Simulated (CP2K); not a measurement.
# BNH6 (SMILES [BH3-][NH3+]): r2SCAN/def2-TZVP

What is the energy change on altering one bond length of BNH6 at r2SCAN/def2-TZVP? 

The calculation is run with CP2K 2026.2.

1 further run of the same task is left out (set aside as unsound or not needed).

## Step 1: The structure to begin with

The species is BNH6 (8 atoms), meant as a singlet with charge 0. SMILES: `[BH3-][NH3+]`. The shape is that of a PBE0-D4/def2-TZVP optimisation.

Bond lengths: B1–N2 1.639 Å, B1–H3 1.212 Å, B1–H4 1.212 Å, B1–H5 1.212 Å, N2–H6 1.015 Å, N2–H7 1.015 Å, N2–H8 1.015 Å. Some angles: B1–N2–H6 110.9°, B1–N2–H7 110.9°, B1–N2–H8 110.9°, N2–B1–H3 105.3°, N2–B1–H4 105.3°, N2–B1–H5 105.3°, H6–N2–H7 108.0°, H6–N2–H8 108.0°, H7–N2–H8 108.0°, H3–B1–H4 113.3°.

## Step 2: The energy at r2SCAN/def2-TZVP

molecule.xyz

```xyz
8

B     -0.191300     0.250800    -0.775400
N      0.206500    -0.255100     0.731700
H     -0.078200    -0.728400    -1.481000
H     -1.332600     0.649700    -0.687200
H      0.604400     1.126600    -1.038400
H      0.140800     0.507000     1.398700
H      1.156600    -0.611300     0.755300
H     -0.414000    -0.996500     1.040500
```

gas.inp

```
&GLOBAL
  PROJECT gas
  RUN_TYPE ENERGY
  PRINT_LEVEL MEDIUM
&END

&FORCE_EVAL
  METHOD QS
  &DFT
    BASIS_SET_FILE_NAME ./def2_tzvp.basis
    POTENTIAL_FILE_NAME POTENTIAL
    CHARGE 0
    MULTIPLICITY 1
    &QS
      METHOD GAPW
      EPS_DEFAULT 1.0E-10
    &END
    &MGRID
      CUTOFF 280
      REL_CUTOFF 50
      NGRIDS 4
    &END
    &POISSON
      PERIODIC NONE
      POISSON_SOLVER MULTIPOLE
    &END
    &SCF
      SCF_GUESS ATOMIC
      EPS_SCF 1.0E-07
      MAX_SCF 150
      ADDED_MOS 3
      &DIAGONALIZATION
        ALGORITHM STANDARD
      &END
      &MIXING
        METHOD PULAY_MIXING
        ALPHA 0.3
        NBUFFER 8
      &END
    &END
    &XC
      &XC_FUNCTIONAL
        &MGGA_X_R2SCAN
        &END
        &MGGA_C_R2SCAN
        &END
      &END
    &END
    &PRINT
      &MOMENTS
        PERIODIC F
        REFERENCE COM
        MAX_MOMENT 1
      &END
      &MO ON
        ENERGIES T
        OCCUPATION_NUMBERS T
        NDIGITS 6
        &EACH
          QS_SCF 0
        &END
        ADD_LAST NUMERIC
      &END
      &LOWDIN ON
      &END
      &HIRSHFELD OFF
      &END
      &MO_MOLDEN ON
        NDIGITS 8
      &END
    &END
  &END
  &SUBSYS
    &CELL
      ABC [angstrom] 9.5 9.1 9.9
      PERIODIC NONE
    &END
    &TOPOLOGY
      COORD_FILE_NAME molecule.xyz
      COORD_FILE_FORMAT XYZ
      &CENTER_COORDINATES
      &END
    &END
    &KIND B
      BASIS_SET def2-TZVP
      POTENTIAL ALL
      LEBEDEV_GRID 194
      RADIAL_GRID 100
    &END
    &KIND N
      BASIS_SET def2-TZVP
      POTENTIAL ALL
      LEBEDEV_GRID 194
      RADIAL_GRID 100
    &END
    &KIND H
      BASIS_SET def2-TZVP
      POTENTIAL ALL
      LEBEDEV_GRID 194
      RADIAL_GRID 100
    &END
  &END
&END
```

Launch:

```bash
OMP_NUM_THREADS=1 cp2k.psmp gas.inp > gas.out
```

What it wrote:

```text
CP2K| version string:                                       CP2K version 2026.2
[...]
 GLOBAL| Method name                                                        CP2K
[...]
 GLOBAL| Run type                                                         ENERGY
[...]
 DFT| Spin restricted Kohn-Sham (RKS) calculation                            RKS
 DFT| Multiplicity                                                             1
[...]
 DFT| Charge                                                                   0
[...]
 FUNCTIONAL| MGGA_X_R2SCAN:
[...]
 FUNCTIONAL| MGGA_C_R2SCAN:
[...]
 QS| Method:                                                                GAPW
[...]
 QS| Density cutoff [a.u.]:                                                140.0
[...]
 QS| Relative density cutoff [a.u.]:                                        25.0
[...]
                             - Atoms:                                          8
[...]
                             - Spherical basis functions:                     98
[...]
 Number of electrons:                                                         18
[...]
     1 NoMix/Diag. 0.30E+00    2.4     0.35192222       -83.2565755233 -8.33E+01
[...]
    23 Pulay/Diag. 0.30E+00    2.7     0.00000006       -83.1872152228 -2.43E-09
  *** SCF run converged in    23 steps ***
[...]
  Overlap energy of the core charge distribution:               0.00001125860022
  Self energy of the core charge distribution:                -72.51475830520786
  Core Hamiltonian energy:                                    -10.66568833494759
  Hartree energy:                                              27.38641544826070
  Exchange-correlation energy:                                 -6.32671001614597
[...]
                     Mulliken Population Analysis
 #  Atom  Element  Kind  Atomic population                           Net charge
       1     B        1          5.256141                             -0.256141
       2     N        2          7.387550                             -0.387550
       3     H        3          1.059185                             -0.059185
       4     H        3          1.058925                             -0.058925
       5     H        3          1.058510                             -0.058510
       6     H        3          0.726222                              0.273778
       7     H        3          0.726743                              0.273257
       8     H        3          0.726723                              0.273277
 # Total charge                             18.000000                 -0.000000
[...]
  Dipole moment [Debye]
    X=  0.1334034E+01 Y= -0.1699126E+01 Z=  0.5047589E+01  Total=      5.4904311
 ENERGY| Total FORCE_EVAL ( QS ) energy [hartree]            -83.187215222821493
[...]
```

Wall time 62 s (1 thread of Arm Neoverse N1, shared host); peak memory 0.78 GiB.

## Step 3: The distorted shape

molecule.xyz

```xyz
8

B     -0.247846     0.740367    -0.422624
N      0.149954     0.234467     1.084476
H     -0.078200    -0.728400    -1.481000
H     -1.389146     1.139267    -0.334424
H      0.547854     1.616167    -0.685624
H      0.084254     0.996567     1.751476
H      1.100054    -0.121733     1.108076
H     -0.470546    -0.506933     1.393276
```

mol.inp

```
&GLOBAL
    PROJECT mol
    RUN_TYPE ENERGY
    PRINT_LEVEL MEDIUM
&END GLOBAL

&FORCE_EVAL
    METHOD Quickstep
    &DFT
        BASIS_SET_FILE_NAME ./def2_tzvp.basis
        POTENTIAL_FILE_NAME POTENTIAL
        ! Quickstep
        &QS
            METHOD GAPW
            EPS_DEFAULT 1.0E-10
        &END QS
        ! real-space grids
        &MGRID
            CUTOFF 280
            REL_CUTOFF 50
            NGRIDS 4
        &END MGRID
        &POISSON
            PERIODIC NONE
            POISSON_SOLVER MULTIPOLE
        &END POISSON
        ! SCF settings
        &SCF
            SCF_GUESS ATOMIC
            EPS_SCF 1.0E-07
            MAX_SCF 80
            ADDED_MOS 3
            &DIAGONALIZATION
                ALGORITHM STANDARD
            &END DIAGONALIZATION
            &MIXING
                METHOD DIRECT_P_MIXING
                ALPHA 0.4
            &END MIXING
        &END SCF
        &XC
            &XC_FUNCTIONAL
                &MGGA_X_R2SCAN
                &END MGGA_X_R2SCAN
                &MGGA_C_R2SCAN
                &END MGGA_C_R2SCAN
            &END XC_FUNCTIONAL
        &END XC
        ! extra output
        &PRINT
            &MOMENTS
                PERIODIC F
                REFERENCE COM
                MAX_MOMENT 1
            &END MOMENTS
            &MO ON
                ENERGIES T
                OCCUPATION_NUMBERS T
                NDIGITS 6
                &EACH
                    QS_SCF 0
                &END EACH
                ADD_LAST NUMERIC
            &END MO
            &LOWDIN ON
            &END LOWDIN
            &HIRSHFELD OFF
            &END HIRSHFELD
            &MO_MOLDEN ON
                NDIGITS 8
            &END MO_MOLDEN
        &END PRINT
    &END DFT
    ! structure
    &SUBSYS
        ! box in angstrom
        &CELL
            ABC 9.5 9.3 10.2
            PERIODIC NONE
        &END CELL
        &TOPOLOGY
            COORD_FILE_NAME molecule.xyz
            COORD_FILE_FORMAT XYZ
            &CENTER_COORDINATES
            &END CENTER_COORDINATES
        &END TOPOLOGY
        &KIND B
            BASIS_SET def2-TZVP
            POTENTIAL ALL
            LEBEDEV_GRID 194
            RADIAL_GRID 100
        &END KIND
        &KIND N
            BASIS_SET def2-TZVP
            POTENTIAL ALL
            LEBEDEV_GRID 194
            RADIAL_GRID 100
        &END KIND
        &KIND H
            BASIS_SET def2-TZVP
            POTENTIAL ALL
            LEBEDEV_GRID 194
            RADIAL_GRID 100
        &END KIND
    &END SUBSYS
&END FORCE_EVAL
```

Launch:

```bash
OMP_NUM_THREADS=1 cp2k.psmp mol.inp > mol.out
```

What it wrote:

```text
CP2K| version string:                                       CP2K version 2026.2
[...]
 GLOBAL| Method name                                                        CP2K
[...]
 GLOBAL| Run type                                                         ENERGY
[...]
 DFT| Spin restricted Kohn-Sham (RKS) calculation                            RKS
 DFT| Multiplicity                                                             1
[...]
 DFT| Charge                                                                   0
[...]
 FUNCTIONAL| MGGA_X_R2SCAN:
[...]
 FUNCTIONAL| MGGA_C_R2SCAN:
[...]
 QS| Method:                                                                GAPW
[...]
 QS| Density cutoff [a.u.]:                                                140.0
[...]
 QS| Relative density cutoff [a.u.]:                                        25.0
[...]
                             - Atoms:                                          8
[...]
                             - Spherical basis functions:                     98
[...]
 Number of electrons:                                                         18
[...]
     1 P_Mix/Diag. 0.40E+00    2.6     0.31345377       -83.1486813253 -8.31E+01
[...]
    15 DIIS/Diag.  0.22E-06    2.7     0.00000009       -83.1280875643 -1.40E-11
  *** SCF run converged in    15 steps ***
[...]
  Overlap energy of the core charge distribution:               0.00000769744627
  Self energy of the core charge distribution:                -72.51475830520786
  Core Hamiltonian energy:                                    -10.91211585580488
  Hartree energy:                                              27.60810479672867
  Exchange-correlation energy:                                 -6.21347190103524
[...]
                     Mulliken Population Analysis
 #  Atom  Element  Kind  Atomic population                           Net charge
       1     B        1          5.239984                             -0.239984
       2     N        2          7.368797                             -0.368797
       3     H        3          1.160654                             -0.160654
       4     H        3          1.034652                             -0.034652
       5     H        3          1.033645                             -0.033645
       6     H        3          0.726619                              0.273381
       7     H        3          0.717655                              0.282345
       8     H        3          0.717993                              0.282007
 # Total charge                             18.000000                  0.000000
[...]
  Dipole moment [Debye]
    X=  0.1218806E+01 Y= -0.5127082E+00 Z=  0.6026669E+01  Total=      6.1700157
 ENERGY| Total FORCE_EVAL ( QS ) energy [hartree]            -83.128087564265385
[...]
```

Run time: 44 s. Hardware: 1 thread of Arm Neoverse N1, shared host; peak memory 0.56 GiB.

## Step 4: Results

Level: r2SCAN/def2-TZVP.

| quantity | value |
| --- | --- |
| first shape: total energy | -83.18722 Eh |
| first shape: dipole moment | 5.49 D |
| first shape: HOMO energy | -6.71 eV |
| first shape: LUMO energy | 0.00 eV |
| first shape: HOMO–LUMO gap | 6.70 eV |
| distorted shape: total energy | -83.12809 Eh |
| distorted shape: dipole moment | 6.17 D |
| distorted shape: HOMO energy | -5.62 eV |
| distorted shape: LUMO energy | -0.20 eV |
| distorted shape: HOMO–LUMO gap | 5.42 eV |
| energy change with the B1–H3 bond stretched from 1.212 to 1.818 Å | 1.609 eV |

In words: With the B1–H3 bond stretched from 1.212 to 1.818 Å the energy rises by 1.61 eV (155 kJ/mol). The first shape isn't relaxed at this level, so the change isn't measured from a minimum.
